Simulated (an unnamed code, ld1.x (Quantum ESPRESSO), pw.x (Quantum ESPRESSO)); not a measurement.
**Equation-of-state test of one PAW potential (K)**

```
Element                 : K (Z = 19)
Generator               : ld1.x (Quantum ESPRESSO) 7.5
Type                    : PAW
Functional              : PBEsol
Relativity              : scalar-relativistic
Frozen core             : [Ne]
Valence charge          : 9
Reference configuration : 3s2 3p6 3d0.5 4s0.5 4p0
Partial waves           : 3s (bound): rcut 1.70, rcutus 2.25 bohr; 4s (bound): rcut 1.70, rcutus 2.25 bohr; 3p (bound): rcut 2.00, rcutus 2.65 bohr; 4p (bound, empty): rcut 2.00, rcutus 2.65 bohr; 3d (bound): rcut 3.65, rcutus 4.70 bohr; 3d channel at 1.35 Ry: rcut 3.65, rcutus 4.70 bohr; 4f channel at -0.15 Ry: rcut 2.80, rcutus 3.90 bohr; 4f channel at 1.65 Ry: rcut 2.80, rcutus 3.90 bohr
Local potential         : all-electron potential smoothed inside 3.45 bohr (lloc = -1)
Core correction         : none
Augmentation charge     : BG, radius 1.75 bohr
```

Crystal test: bcc K in pw.x 7.5, no spin, 9³ k-points, Fermi–Dirac smearing 0.01 Ry, cutoffs 40/320 Ry. The lattice is a test structure that the element need not adopt, and mesh and smearing are coarse.

pw.x input:

```
&control
  calculation='scf', prefix='x', pseudo_dir='./', outdir='./tmp', tstress=.true., disk_io='none'
/
&system
  ibrav=0, nat=1, ntyp=1, ecutwfc=40, ecutrho=320, nbnd=12,
  occupations='smearing', smearing='fd', degauss=0.01
/
&electrons
  conv_thr=1e-09, mixing_beta=0.4, electron_maxstep=70
/
ATOMIC_SPECIES
K 1.0 K.UPF
CELL_PARAMETERS angstrom
  -2.61451448 2.61451448 2.61451448
  2.61451448 -2.61451448 2.61451448
  2.61451448 2.61451448 -2.61451448
ATOMIC_POSITIONS crystal
K 0.0000 0.0000 0.0000
K_POINTS automatic
9 9 9 0 0 0
```

```bash
pw.x < K.scf.in > K.scf.out
```

How does the run end?

Failed (c_bands: too many bands are not converged). The largest radius (4.70 bohr) exceeds half the bond length (4.28 bohr), so the spheres overlap, which is one possible source of error among others. The log shows:

```
Message from routine setup:
     using ibrav=0 with symmetry is DISCOURAGED, use correct ibrav instead
     lattice parameter (alat)  =       8.5576  a.u.
     unit-cell volume          =     482.4249 (a.u.)^3
     number of electrons       =         9.00
     number of Kohn-Sham states=           12
     kinetic-energy cutoff     =      40.0000  Ry
     charge density cutoff     =     320.0000  Ry
     scf convergence threshold =      1.0E-09
     Exchange-correlation= SLA  PW   PSX  PSC
     number of k points=    35  Fermi-Dirac smearing, width (Ry)=  0.0100
     iteration #  1     ecut=    40.00 Ry     beta= 0.40
     Error in routine c_bands (1):
     too many bands are not converged
```
